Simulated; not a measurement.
**Redistribution: C2H2ClF + C2H4F2 → C2H2F2 + C2H4ClF**

Species: C2H2ClF (1-chloro-2-fluoroethylene) `F/C=C/Cl`, singlet; C2H4F2 (1,2-difluoroethane) `FCCF`, singlet; C2H2F2 `F/C=C/F`, singlet; C2H4ClF (1-chloro-2-fluoroethane) `FCCCl`, singlet. The partners trade Cl for F; both sit on C, so the bond types are kept.

Shapes, held fixed at every level: PBE0-D4/def2-TZVP. Flexible molecules stand in one conformer, not always the lowest. Programs: an electronic-structure code. The zero-point and thermal change to 298 K, harmonic and unscaled (PBE0-D4/def2-TZVP), is -0.2 kJ/mol.

(1) Estimate ΔH(298 K) of this reaction.

Results:

(1) The highest level, CCSD(T)/CBS estimate, gives ΔH(298 K) = +7.6 kJ/mol; the levels span +6.5 to +8.1. The column of differences is taken from that level and isn't an error. No measured value is set beside it here. The CBS estimate extrapolates MP2 from def2-TZVPP and def2-QZVPP and adds CCSD(T) − MP2 in the triple-zeta set, cores frozen. Core time is wall time times threads, on shared x86 and Arm servers, and rough.

```tsv
level	kind	ΔH(298 K) (kJ/mol)	less CCSD(T)/CBS estimate	core time (sum over the molecules)
SPW92/def2-TZVPP	LDA	+6.6	-1.0	8.5 s
r2SCAN-D4/def2-TZVPP	meta-GGA	+8.1	+0.5	21 s
B3LYP-D4/def2-TZVPP	global hybrid	+7.6	0.0	17 s
PBE0-D4/def2-TZVPP	global hybrid	+7.3	-0.3	15 s
r2SCAN0-D4/def2-TZVPP	global hybrid	+7.7	+0.1	21 s
wB97M-V/def2-TZVPP	range-separated hybrid	+6.5	-1.1	42 s
wB97X-V/def2-TZVPP	range-separated hybrid	+7.2	-0.4	31 s
CCSD(T)/CBS estimate	coupled cluster or CI	+7.6	0.0	4.9 min
```

Cost: 32 of the runs behind this (inputs of 6 to 8 atoms) took 0.35 to 45 s of wall time each (median 1.6 s), on 2 to 4 threads of various Arm Neoverse and Intel Xeon processors (where recorded). Among them: PBE0-D4/def2-TZVPP single point (4 runs), 0.65 to 1.7 s each; PBE0-D4/def2-TZVP vibrational analysis (4 runs), 17 to 45 s each. The times give a sense of scale, and aren't a controlled comparison. Some hosts were shared with other jobs. The program was a development build.
